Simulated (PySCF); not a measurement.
**UHF/def2-SVP run of C3H2FO (SMILES O=[C]/C=C/F)**

Aim: the vertical doublet–quartet gap of C3H2FO at UHF/def2-SVP, from 2 runs. 

The results are computed with PySCF 2.14.0.

2 further runs of the same task are left out: 2 set aside as unsound or not needed.

### Step 1. The system as given

C3H2FO: 7 atoms, total charge 0, spin state doublet. As SMILES, `O=[C]/C=C/F`. Geometry: relaxed at GFN2-xTB. This is one conformer, not always the lowest.

Bond lengths: O1–C2 1.166 Å, C2–C3 1.325 Å, C3–C4 1.389 Å, C4–F5 1.346 Å, C3–H6 1.083 Å, C4–H7 1.073 Å. Angles: O1–C2–C3 177.8°, C2–C3–C4 127.7°, C3–C4–F5 118.6°, C2–C3–H6 115.3°, C4–C3–H6 117.0°, C3–C4–H7 127.0°, F5–C4–H7 114.4°.

### Step 2. The energy at UHF/def2-SVP

Input file start.xyz:

```xyz
7

O     -1.010980    -2.147980     0.987550
C     -0.707920    -1.098670     0.578960
C     -0.406520     0.112670     0.135760
C      0.778270     0.530630    -0.455700
F      0.885440     1.813770    -0.846400
H     -1.185490     0.856020     0.253470
H      1.647190    -0.066440    -0.653640
```

Input file input.py:

```python
from pyscf import gto, scf

mol = gto.M(
    atom='start.xyz',
    spin=1,
    max_memory=1860,
    charge=0,
    basis='def2-svp',
    verbose=4,
)

calc0 = scf.UHF(mol)
calc0.conv_tol = 1e-10
calc0.kernel()
if not calc0.converged:
    calc0 = calc0.newton().run(calc0.mo_coeff, calc0.mo_occ)

etot = calc0.e_tot
print(f'total energy: {etot:.8f} hartree')
```

Run with:

```
$ OMP_NUM_THREADS=1 python input.py
```

The log of the run:

```text
PySCF version 2.14.0

[... 123 lines left out ...]
converged SCF energy = -288.757609727397  <S^2> = 0.86222894  2S+1 = 2.1092453
total energy: -288.75760973 hartree
```

Run time: 2.3 s. Hardware: 1 thread of Arm Neoverse V1, shared host; peak memory 0.14 GiB.

### Step 3. The quartet

Input file job.py:

```python
from pyscf import gto, scf

system = gto.Mole()
system.atom = [
    ('O', (-1.010980, -2.147980, 0.987550)),
    ('C', (-0.707920, -1.098670, 0.578960)),
    ('C', (-0.406520, 0.112670, 0.135760)),
    ('C', (0.778270, 0.530630, -0.455700)),
    ('F', (0.885440, 1.813770, -0.846400)),
    ('H', (-1.185490, 0.856020, 0.253470)),
    ('H', (1.647190, -0.066440, -0.653640)),
]
system.spin = 3
system.basis = 'def2-svp'
system.verbose = 4
system.max_memory = 1860
system.build()

calc0 = scf.UHF(system)
calc0.conv_tol = 1e-10
calc0.kernel()
if not calc0.converged:
    calc0 = calc0.newton().run(calc0.mo_coeff, calc0.mo_occ)

etot = calc0.e_tot
print(f'total energy: {etot:.8f} hartree')
```

Run with:

```
$ OMP_NUM_THREADS=1 python job.py
```

The log of the run:

```text
PySCF version 2.14.0

[... 42 lines left out ...]
WARN: HOMO 0.0153136296361325 >= LUMO -0.286338138105467
[... 74 lines left out ...]
converged SCF energy = -288.619673631547  <S^2> = 3.8177289  2S+1 = 4.0337223
total energy: -288.61967363 hartree
```

Run time: 2.2 s. Hardware: 1 thread of Arm Neoverse V1, shared host; peak memory 0.14 GiB.

### Step 4. What came out

At UHF/def2-SVP:

| quantity | value |
| --- | --- |
| doublet: total energy | -288.75761 Eh |
| doublet: dipole moment | 0.19 D |
| doublet: HOMO energy (highest over α and β) | -8.24 eV |
| doublet: LUMO energy (lowest over α and β) | 2.88 eV |
| doublet: ⟨S²⟩ | 0.862 |
| quartet: total energy | -288.61967 Eh |
| quartet: dipole moment | 1.53 D |
| quartet: HOMO energy (highest over α and β) | -7.46 eV |
| quartet: LUMO energy (lowest over α and β) | -0.86 eV |
| quartet: ⟨S²⟩ | 3.818 |
| vertical energy of the quartet above the doublet | 3.753 eV |

What this shows: At this shape the quartet lies 3.75 eV (362 kJ/mol) above the doublet. ⟨S²⟩ (doublet) is 0.86 where a pure doublet has 0.75: the reference is spin-contaminated.
